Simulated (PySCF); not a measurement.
**How the method moves the HOMO and LUMO of `[C-]#[N+]C=C`**

Species: C3H3N.
SMILES with atom numbers: `[C-:1]#[N+:2][CH:3]=[CH2:4]` (hydrogens: H5 on C3; H6, H7 on C4)

Cartesian coordinates in Å at the PBE0-D3(BJ)/def2-SVP level; atoms count from 1:
```xyz
7
C3H3N angstrom
C      0.245   -0.170    2.483
N      0.182    0.089    1.337
C      0.121    0.442    0.012
C     -0.183   -0.418   -0.963
H      0.342    1.495   -0.187
H     -0.214   -0.073   -1.998
H     -0.402   -1.466   -0.752
```

Basis pcSseg-2 throughout (PySCF), one geometry. Isolated species at its PBE0-D3(BJ)/def2-SVP geometry, gas phase.

How do the orbital energies, the gap and the dipole change with the method?

| method | kind | HOMO (eV) | LUMO (eV) | gap (eV) | μ (D) | SCF cycles |
| --- | --- | --- | --- | --- | --- | --- |
| BLYP | GGA | -6.96 | -2.35 | 4.61 | 3.56 | 15 |
| B97-D | GGA | -7.04 | -2.37 | 4.68 | 3.52 | 15 |
| KT2 | GGA | -7.06 | -2.38 | 4.68 | 3.43 | 15 |
| KT3 | GGA | -7.07 | -2.38 | 4.70 | 3.40 | 15 |
| OPBE | GGA | -7.12 | -2.39 | 4.72 | 3.54 | 16 |
| PBE | GGA | -7.14 | -2.49 | 4.65 | 3.58 | 15 |
| BP86 | GGA | -7.22 | -2.57 | 4.66 | 3.58 | 15 |
| LDA | LDA | -7.36 | -2.73 | 4.62 | 3.68 | 15 |
| B97-2 | global hybrid | -7.92 | -1.51 | 6.41 | 3.46 | 13 |
| B3LYP | global hybrid | -7.96 | -1.70 | 6.26 | 3.49 | 14 |
| PBE0 | global hybrid | -8.19 | -1.47 | 6.71 | 3.49 | 14 |
| mPW1PW91 | global hybrid | -8.20 | -1.48 | 6.72 | 3.48 | 14 |
| BHandHLYP | global hybrid | -9.06 | -0.35 | 8.72 | 3.36 | 12 |
| CAM-B3LYP | range-separated hybrid | -9.47 | -0.34 | 9.13 | 3.46 | 13 |
| wB97X-D | range-separated hybrid | -9.99 | 0.33 | 10.32 | 3.47 | 14 |
| HF | Hartree–Fock | -10.38 | 2.36 | 12.74 | 3.15 | 12 |
| LC-wPBE | range-separated hybrid | -10.86 | 0.80 | 11.67 | 3.47 | 13 |

The HOMO spans 3.90 eV, from BLYP down to LC-wPBE, and the gap runs from 4.61 eV (BLYP) to 12.74 eV (HF). Over the methods BLYP (0 %), B97-D (0 %), KT2 (0 %), KT3 (0 %), OPBE (0 %), PBE (0 %), BP86 (0 %), LDA (0 %), B97-2 (21 %), B3LYP (20 %), PBE0 (25 %), mPW1PW91 (25 %), BHandHLYP (50 %), HF (100 %), a straight line through the gap against the share of exact exchange rises by 0.81 eV for each 10 % (correlation coefficient 1.000). The dipole ranges from 3.15 D (HF) to 3.68 D (LDA). This basis has no diffuse functions.

The vertical ΔSCF ionisation energy at PBE0/def2-SVPD is 10.52 eV; −ε(HOMO) comes closest to it with HF (10.38 eV).

Timing: 18 timed runs behind this (inputs of 7 atoms) took 3.9 to 18 s of wall time each (median 12 s), on one thread of Arm Neoverse V1 or Intel Xeon Platinum 8488C. Of these: HF/pcSseg-2 NMR shielding, 3.9 s; B3LYP/pcSseg-2 NMR shielding, 11 s; CAM-B3LYP/pcSseg-2 NMR shielding, 11 s; KT2/pcSseg-2 NMR shielding, 13 s; KT3/pcSseg-2 NMR shielding, 16 s; B97-D/pcSseg-2 NMR shielding, 18 s. This isn't a like-for-like benchmark. The hosts were shared, so the times are rough.
